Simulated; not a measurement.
Formation enthalpy (eV/atom) of solids drawn from the class of carbides, at two levels: PBE (PAW), and PBEsol (plane waves, PAW).

```json
[
 {"solid": "rock-salt TaC", "PBE": "-0.596", "PBEsol": "-0.677"},
 {"solid": "hexagonal WC", "PBE": "-0.145", "PBEsol": "-0.236"},
 {"solid": "rock-salt HfC", "PBE": "-0.918", "PBEsol": "?"},
 {"solid": "rock-salt TiC", "PBE": "-0.831", "PBEsol": "-0.916"},
 {"solid": "rock-salt ZrC", "PBE": "-0.859", "PBEsol": "-0.923"},
 {"solid": "rock-salt NbC", "PBE": "-0.544", "PBEsol": "-0.620"}
]
```

**Question.** Estimate the withheld PBEsol value from the other rows.

**Answer.** One way: carry over the typical difference. The differences PBEsol − PBE of the other rows, in order: -0.091, -0.085, -0.081, -0.076, -0.064; median -0.081. Rock-salt HfC: -0.918 + (-0.081) = -0.999 eV/atom; the run gives -0.995 eV/atom. The differences spread from -0.091 to -0.064.

Over all 6 rows PBEsol is the larger in 0.

Run without spin polarisation: rock-salt TaC, hexagonal WC, rock-salt NbC.

Spin–orbit coupling is left out, also for the solids with elements from indium on (rock-salt TaC, hexagonal WC, rock-salt HfC); its size isn't shown.

The solid named is at each level's own relaxed cell; a reference phase can be a single point on another level's cell. The program's density-functional and Hartree–Fock values are scalar-relativistic unless marked +SOC, with PAW data made under PBE.
